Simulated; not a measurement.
Elastic constant C12 (GPa) of 20 transition metals, computed with PBE (PAW) and with PBEsol (plane waves, PAW). The set holds measured phases with no doubt noted on the run or the magnetic state but for the caveats below. 6 more of the class have both values but aren't in it, for one of these reasons: built or high-temperature cells, doubts on the run or the magnetic state, unlike cells, values of zero, layered or molecular crystals. Solids without a value at one level (not run, failed, or a magnetic order lost), or held back for tests, aren't counted.

All rows, in order of the shift (worked out from unrounded values):

```
solid           PBE  PBEsol  shift (%)
-------------  ----  ------  ---------
hcp Y          25.0    24.6       -1.8
double-hcp La  15.3    15.7       +2.8
hcp Sc         37.7    38.9       +3.1
hcp Hf         69.5    73.1       +5.3
hcp Zr         65.0    68.9       +6.0
hcp Re          266     285       +7.2
hcp Ti         82.7    89.4       +8.0
hcp Os          220     241       +9.5
hcp Tc          219     240       +9.8
fcc Ir          229     257      +12.1
hcp Ru          181     203      +12.5
hcp Co          169     194      +14.7
fcc Pt          219     252      +15.1
fcc Rh          179     208      +15.8
fcc Ni          157     184      +17.3
fcc Cu          123     147      +19.8
bcc Fe          147     177        +20
fcc Pd          152     184        +21
fcc Au          131     164        +26
fcc Ag         81.0     105        +30
```

The shift from PBE to PBEsol has a median of +12.3 %, and eight in ten lie between +3.1 % and +22 %; PBEsol is the larger in 19 of 20. Each level is at its own cell, so the shift holds the change of volume too.

The program's runs of these crystals have no spin polarisation, but for bcc Fe, hcp Co, fcc Ni.

Density-functional runs with spin start from parallel moments for bcc Fe, parallel moments for hcp Co, parallel moments for fcc Ni.

Spin–orbit coupling is left out, also for the solids with elements from indium on (fcc Pt, hcp Os, double-hcp La, fcc Ir, hcp Re, hcp Hf, fcc Au); its size isn't shown.

Each level is taken at its own relaxed cell. The program's density-functional and Hartree–Fock values are scalar-relativistic unless marked +SOC, with PAW data made under PBE.
